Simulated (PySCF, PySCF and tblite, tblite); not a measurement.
# C5H9N: conformers and averaged spectra, part 4 of 4

PySCF and tblite. Atoms count from 0. Earlier steps stand in the parts before.

## (21) Couplings, conformer 3: B3LYP/pcSseg-1+pcJ-1

The job: settings as JSON, then the geometry in Å.

```
{"job": {"xc": "B3LYP", "basis": {"default": "pcSseg-1", "H": "pcJ-1"}, "nuclei": ["H", "F", "P", "Si", "B"], "kind": "j"}, "charge": 0, "multiplicity": 1}
C     -1.870214     0.364558    -0.188520
C     -0.908577    -0.799273    -0.380340
C      0.430016    -0.639868     0.332674
C      1.261313     0.531743    -0.199318
C      2.555906     0.652805     0.458716
N      3.579480     0.732497     0.993017
H     -1.486812     1.300026    -0.625449
H     -2.839350     0.160986    -0.667578
H     -2.061086     0.551914     0.880362
H     -1.381245    -1.725140    -0.013958
H     -0.729293    -0.961677    -1.457728
H      0.265110    -0.499862     1.414117
H      1.018004    -1.565294     0.227997
H      1.435387     0.417976    -1.282508
H      0.726945     1.486595    -0.068053
```

Log:

```text
coarse grid: 12072 points
cycle   1  E = -250.5639159215  dE =  4.175e-01  |g| = 5.306e-01  |ddm| = 2.978e+00
cycle   2  E = -250.3837636132  dE =  1.802e-01  |g| = 1.049e+00  |ddm| = 1.356e+00
cycle   3  E = -250.6269544275  dE = -2.432e-01  |g| = 2.040e-01  |ddm| = 9.326e-01
cycle   4  E = -250.6363682561  dE = -9.414e-03  |g| = 4.484e-02  |ddm| = 1.609e-01
cycle   5  E = -250.6368152185  dE = -4.470e-04  |g| = 1.171e-02  |ddm| = 5.086e-02
cycle   6  E = -250.6368490704  dE = -3.385e-05  |g| = 1.859e-03  |ddm| = 1.236e-02
cycle   7  E = -250.6368497961  dE = -7.257e-07  |g| = 5.984e-04  |ddm| = 1.858e-03
final grid: 115384 points
cycle   8  E = -250.6859263453  dE = -3.700e-05  |g| = 5.596e-03  |ddm| = 2.136e-02
cycle   9  E = -250.6859225768  dE =  3.768e-06  |g| = 6.764e-03  |ddm| = 9.149e-03
cycle  10  E = -250.6859342025  dE = -1.163e-05  |g| = 6.230e-04  |ddm| = 5.147e-03
cycle  11  E = -250.6859342477  dE = -4.514e-08  |g| = 4.742e-04  |ddm| = 8.623e-04
cycle  12  E = -250.6859342912  dE = -4.351e-08  |g| = 1.253e-04  |ddm| = 3.561e-04
cycle  13  E = -250.6859342947  dE = -3.558e-09  |g| = 2.184e-05  |ddm| = 9.912e-05
cycle  14  E = -250.6859342948  dE = -1.020e-10  |g| = 5.439e-06  |ddm| = 1.849e-05
converged SCF energy = -250.6859342948

Indirect spin-spin couplings (Hz)
  i      j    bonds     total        FC       PSO       DSO        SD
  6 H    7 H    2    -15.168   -15.041     2.348    -2.476         -
  6 H    8 H    2    -13.536   -13.417     2.293    -2.412         -
  6 H    9 H    3     17.043    17.464     2.397    -2.818         -
  6 H   10 H    3      4.823     4.944     0.359    -0.480         -
  6 H   11 H    4     -0.421    -0.265     0.491    -0.647         -
  6 H   12 H    4     -0.877    -0.614     1.381    -1.644         -
  7 H    8 H    2    -14.847   -14.686     2.409    -2.570         -
  7 H    9 H    3      4.829     4.951     0.322    -0.443         -
  7 H   10 H    3      3.029     3.167     0.431    -0.569         -
  7 H   11 H    4     -0.556    -0.333     1.216    -1.439         -
  7 H   12 H    4      1.090     1.298     1.429    -1.637         -
  7 H   14 H    5     -0.286    -0.177     0.742    -0.852         -
  8 H    9 H    3      3.659     3.811     0.515    -0.667         -
  8 H   10 H    3     16.195    16.613     2.403    -2.821         -
  8 H   12 H    4     -0.520    -0.298     1.223    -1.445         -
  9 H   10 H    2    -15.935   -15.892     1.969    -2.011         -
  9 H   11 H    3      3.120     3.209     0.313    -0.401         -
  9 H   12 H    3      4.977     5.022     0.028    -0.073         -
  9 H   13 H    4     -0.467    -0.263     1.194    -1.397         -
  9 H   14 H    4     -0.990    -0.745     1.366    -1.611         -
 10 H   11 H    3     14.421    14.820     2.346    -2.745         -
 10 H   12 H    3      3.032     3.116     0.287    -0.371         -
 10 H   14 H    4     -0.421    -0.298     0.385    -0.508         -
 11 H   12 H    2    -15.364   -15.348     1.877    -1.893         -
 11 H   13 H    3     15.281    15.647     2.351    -2.717         -
 11 H   14 H    3      4.787     4.848     0.236    -0.297         -
 12 H   13 H    3      4.168     4.250     0.347    -0.429         -
 12 H   14 H    3     15.998    16.367     2.350    -2.719         -
 13 H   14 H    2    -18.866   -18.849     1.892    -1.909         -
```

Run time: 15 s. Hardware: 1 thread of Arm Neoverse V2, shared host; peak memory 0.85 GiB.

Key values: HOMO -8.89 eV, LUMO 0.44 eV; dipole 4.32 D.

## (22) Couplings, conformer 4: B3LYP/pcSseg-1+pcJ-1

The job: settings as JSON, then the geometry in Å.

```
{"job": {"xc": "B3LYP", "basis": {"default": "pcSseg-1", "H": "pcJ-1"}, "nuclei": ["H", "F", "P", "Si", "B"], "kind": "j"}, "charge": 0, "multiplicity": 1}
C      1.490363     0.867285    -0.446674
C      0.664120    -0.342280    -0.858427
C     -0.103193    -0.999605     0.283774
C     -1.127074    -0.089344     0.972407
C     -2.128620     0.436822     0.051463
N     -2.907337     0.841370    -0.703298
H      2.076995     1.252357    -1.293866
H      0.860135     1.698013    -0.092066
H      2.198538     0.615388     0.359936
H     -0.046814    -0.053900    -1.652953
H      1.324060    -1.103098    -1.307678
H     -0.623909    -1.895104    -0.091467
H      0.601177    -1.348681     1.057676
H     -1.652215    -0.637714     1.770761
H     -0.630640     0.766480     1.458448
```

Log:

```text
coarse grid: 12072 points
cycle   1  E = -250.5634246720  dE =  4.153e-01  |g| = 5.299e-01  |ddm| = 2.943e+00
cycle   2  E = -250.3873117439  dE =  1.761e-01  |g| = 1.038e+00  |ddm| = 1.300e+00
cycle   3  E = -250.6261806817  dE = -2.389e-01  |g| = 2.087e-01  |ddm| = 8.830e-01
cycle   4  E = -250.6359986491  dE = -9.818e-03  |g| = 4.499e-02  |ddm| = 1.645e-01
cycle   5  E = -250.6364483223  dE = -4.497e-04  |g| = 1.029e-02  |ddm| = 4.688e-02
cycle   6  E = -250.6364736518  dE = -2.533e-05  |g| = 2.140e-03  |ddm| = 1.088e-02
cycle   7  E = -250.6364746852  dE = -1.033e-06  |g| = 5.102e-04  |ddm| = 2.158e-03
final grid: 115384 points
cycle   8  E = -250.6860512831  dE = -3.571e-05  |g| = 5.641e-03  |ddm| = 2.168e-02
cycle   9  E = -250.6860468779  dE =  4.405e-06  |g| = 6.980e-03  |ddm| = 9.435e-03
cycle  10  E = -250.6860592396  dE = -1.236e-05  |g| = 8.213e-04  |ddm| = 5.428e-03
cycle  11  E = -250.6860593290  dE = -8.936e-08  |g| = 5.308e-04  |ddm| = 9.150e-04
cycle  12  E = -250.6860593861  dE = -5.709e-08  |g| = 9.257e-05  |ddm| = 3.512e-04
cycle  13  E = -250.6860593881  dE = -1.994e-09  |g| = 2.165e-05  |ddm| = 8.429e-05
cycle  14  E = -250.6860593882  dE = -1.053e-10  |g| = 4.450e-06  |ddm| = 1.843e-05
converged SCF energy = -250.6860593882

Indirect spin-spin couplings (Hz)
  i      j    bonds     total        FC       PSO       DSO        SD
  6 H    7 H    2    -15.410   -15.294     2.289    -2.405         -
  6 H    8 H    2    -14.728   -14.579     2.389    -2.538         -
  6 H    9 H    3      3.016     3.138     0.368    -0.491         -
  6 H   10 H    3      4.934     5.053     0.293    -0.412         -
  6 H   11 H    4      1.084     1.293     1.434    -1.643         -
  6 H   12 H    4     -0.587    -0.360     1.220    -1.447         -
  6 H   13 H    5     -0.360    -0.152     1.246    -1.454         -
  6 H   14 H    5     -0.230    -0.110     0.773    -0.893         -
  7 H    8 H    2    -13.165   -13.056     2.268    -2.377         -
  7 H    9 H    3      5.003     5.096     0.228    -0.320         -
  7 H   10 H    3     16.902    17.313     2.363    -2.773         -
  7 H   11 H    4     -0.869    -0.609     1.367    -1.627         -
  7 H   12 H    4     -0.422    -0.255     0.560    -0.727         -
  7 H   14 H    5      0.167    -0.236    -2.101     2.504         -
  8 H    9 H    3     16.290    16.690     2.353    -2.753         -
  8 H   10 H    3      3.464     3.619     0.518    -0.673         -
  8 H   11 H    4     -0.544    -0.317     1.252    -1.480         -
  9 H   10 H    2    -16.109   -16.087     1.892    -1.915         -
  9 H   11 H    3      3.555     3.610     0.149    -0.205         -
  9 H   12 H    3     14.728    15.122     2.317    -2.711         -
  9 H   13 H    4     -0.800    -0.565     1.311    -1.547         -
  9 H   14 H    4     -0.439    -0.271     0.550    -0.719         -
 10 H   11 H    3      4.240     4.290     0.065    -0.115         -
 10 H   12 H    3      3.586     3.669     0.271    -0.354         -
 10 H   13 H    4      0.561     0.756     1.431    -1.626         -
 10 H   14 H    4     -0.966    -0.721     1.340    -1.586         -
 11 H   12 H    2    -15.277   -15.240     1.951    -1.989         -
 11 H   13 H    3      4.581     4.637     0.172    -0.228         -
 11 H   14 H    3     15.734    16.100     2.336    -2.703         -
 12 H   13 H    3      3.761     3.814     0.187    -0.241         -
 12 H   14 H    3      5.064     5.104     0.148    -0.188         -
 13 H   14 H    2    -19.456   -19.419     1.981    -2.018         -
```

Run time: 15 s. Hardware: 1 thread of Arm Neoverse V2, shared host; peak memory 0.86 GiB.

In short: HOMO -8.96 eV, LUMO 0.33 eV; dipole 3.97 D.

## (23) Boltzmann average: properties at PBE0/pcSseg-1

The job: settings as JSON, then the geometry in Å.

```
{"job": {"study": "conf", "smiles": "CCCCC#N", "search": {"seed": 7343, "n_embed": 90, "ff_keep": 18, "window": 4.0, "nmax": 7, "temps": [220, 260, 298.15, 340, 380], "t_ref": 298.15, "order": 0.0005, "geom": true}, "level": {"nmr": {"xc": "PBE0", "basis": "pcSseg-1"}, "sp": {"xc": "PBE0", "basis": "def2-TZVP"}, "j": {"xc": "B3LYP", "basis": {"default": "pcSseg-1", "H": "pcJ-1"}, "nuclei": ["H", "F", "P", "Si", "B"], "top": 4}}, "kind": "conf"}, "charge": 0, "multiplicity": 1}
C     -2.082948    -0.476573     0.042741
C     -0.623171    -0.370151     0.453472
C      0.164351     0.606693    -0.408105
C      1.636195     0.734222    -0.006303
C      2.378305    -0.513705    -0.151099
N      2.947864    -1.513536    -0.276092
H     -2.592380     0.498062     0.111002
H     -2.179945    -0.827738    -0.997012
H     -2.630064    -1.183457     0.683711
H     -0.553942    -0.056361     1.510181
H     -0.147140    -1.364222     0.401876
H      0.104436     0.304050    -1.466932
H     -0.289135     1.609865    -0.347001
H      2.141007     1.500310    -0.616124
H      1.722155     1.060530     1.043775
```

Log:

```text
conformer  sym    E(xTB)   E(DFT)   G(298.15 K)  weight  dipole/D
    1     C1      0.000    0.000    0.000   0.4515    4.080
    2     Cs      0.077    0.208    0.495   0.1958    4.379
    3     C1      0.524    0.752    0.774   0.1222    4.430
    4     C1      0.511    0.335    0.461   0.2073    4.064
    5     C1      0.932    1.550    1.760   0.0232    4.098

mean shielding (ppm) by class
class atoms           220 K      260 K   298.15 K      340 K      380 K
  0 C  0            169.355    169.453    169.525    169.586    169.633
  1 C  1             159.96    160.002    160.026     160.04    160.046
  2 C  2            153.954    154.004    154.043    154.079    154.108
  3 C  3            166.462    166.569    166.646    166.713    166.762
  4 C  4             60.232     60.222     60.209     60.193     60.177
  5 N  5            -39.271    -39.245    -39.227    -39.214    -39.206
  6 H  6,7,8         30.249     30.252     30.253     30.254     30.254
  7 H  9,10          29.893     29.892      29.89     29.889     29.888
  8 H  11,12         29.918     29.909     29.902     29.895      29.89
  9 H  13,14         29.204     29.208      29.21     29.213     29.214
```

The search (ETKDG and KDG, MMFF94s, GFN2-xTB) embedded 90 structures, kept 5 distinct ones after the force field and 5 after xTB; 5 were carried on (window 4.0 kcal/mol at the search's own energies). Energies: PBE0/def2-TZVP with D3(BJ).

Conformer by conformer (298 K):

```csv
no.,group,mirror pair,ΔE xTB,ΔE DFT,ΔG,weight (%),μ (D),C0–C1–C2–C3 (°),C1–C2–C3–C4 (°),"A, B, C (GHz)"
1,C1,yes,0.00,0.00,0.00,45.2,4.08,180,63,"7.76, 1.77, 1.54"
2,Cs,no,0.08,0.21,0.49,19.6,4.38,-180,180,"15.31, 1.33, 1.26"
3,C1,yes,0.52,0.75,0.77,12.2,4.43,-64,-178,"11.96, 1.48, 1.41"
4,C1,yes,0.51,0.34,0.46,20.7,4.06,61,58,"5.94, 2.15, 1.90"
5,C1,yes,0.93,1.55,1.76,2.3,4.10,-67,75,"5.30, 2.54, 1.86"
```

Energies in kcal/mol. ΔG holds xTB vibrations and rotation, symmetry numbers and mirror pairs.

Weights (%) by temperature:

```csv
no.,220 K,260 K,298 K,340 K,380 K
1,51.5,47.9,45.2,42.8,40.9
4,18.8,20.0,20.7,21.3,21.6
2,19.9,19.8,19.6,19.3,19.1
3,8.8,10.7,12.2,13.6,14.7
5,1.0,1.7,2.3,3.1,3.8
```

How the weights hang on the way they are made:

```csv
scheme,1,4,2,3,5,mean μ (D)
DFT free energy,45,21,20,12,2,4.18
"DFT energy, symmetry counted",44,25,15,12,3,4.17
DFT energy alone,38,22,27,11,3,4.20
"xTB energy, symmetry counted",40,17,18,17,8,4.19
xTB free energy,41,14,22,16,6,4.20
lowest conformer only,100,0,0,0,0,4.08
equal weights,20,20,20,20,20,4.21
conformers found from three starts alone,100,0,0,0,0,4.08
```

Shifts against references run at the same level (¹³C TMS 184.4, ¹H TMS 31.27, ¹⁵N NH3 265.7 ppm of shielding), by class of atoms, at 298 K:

```csv
atoms,environment,no. 1,no. 4,no. 2,average
C4,nitrile carbon,124.3,123.5,124.2,124.2
C2,sp3 CH2,30.7,28.5,32.0,30.4
C1,sp3 CH2,24.8,21.1,26.6,24.4
C3,sp3 CH2 α to a nitrile,18.9,15.0,18.9,17.8
C0,methyl carbon,15.9,12.5,16.0,14.9
"H13, H14",hydrogen on an sp3 CH2 α to a nitrile,2.11,2.16,1.92,2.06
"H9, H10",hydrogen on an sp3 CH2,1.40,1.60,1.11,1.38
"H11, H12",hydrogen on an sp3 CH2,1.26,1.43,1.41,1.36
"H6, H7, H8",hydrogen on a methyl carbon,1.04,0.93,1.07,1.01
N5,nitrile nitrogen,305.5,306.1,302.9,304.9
```

Couplings (Hz, B3LYP/pcSseg-1+pcJ-1; one pair named for each class), from conformers that hold 98 % of the weight:

```csv
pair,bonds,no. 1,no. 4,no. 2,average
H13–H14,2,-19.2,-19.5,-19.0,-19.2
H9–H10,2,-14.9,-16.1,-14.6,-15.2
H11–H12,2,-15.0,-15.3,-14.9,-15.1
H6–H7,2,-14.3,-14.4,-14.3,-14.4
H9–H11,3,14.7,3.6,14.6,10.9
H11–H14,3,10.1,9.8,4.5,8.2
H6–H9,3,8.1,8.3,8.1,8.2
H11–H13,3,3.7,4.8,15.4,7.8
H9–H12,3,4.3,9.5,4.3,6.1
```

Effective distances for nuclear Overhauser effects, ⟨r⁻⁶⟩^(−1/6) over all pairs of two classes (Å): H11···H13 2.61; H6···H9 2.63; H9···H11 2.64; H9···H13 3.02; H6···H11 3.03; H6···H13 3.50.

## (24) Summary of results

This closing draws on all 4 parts.

| quantity | value |
| --- | --- |
| conformers | 5; the first in weight is no. 1 (C1), 45 % at 298 K |
| root-mean-square dipole | 4.18 D |
| averaged ¹³C shifts (PBE0/pcSseg-1) | 124.2, 30.4, 24.4, 17.8, 14.9 ppm |
| averaged ¹H shifts (PBE0/pcSseg-1) | 2.06, 1.38, 1.36, 1.01 ppm |

At 298 K conformer 1 holds 45 % of the ensemble (52 % at 220 K, 41 % at 380 K). Among conformers over 5 %, C1 differs by 5.5 ppm, while the average moves by 0.1 ppm from 220 to 380 K. Among vicinal couplings, H11–H13 differs most between the conformers listed (3.7 for no. 1, 4.8 for no. 4, 15.4 for no. 2; average 7.8 Hz).
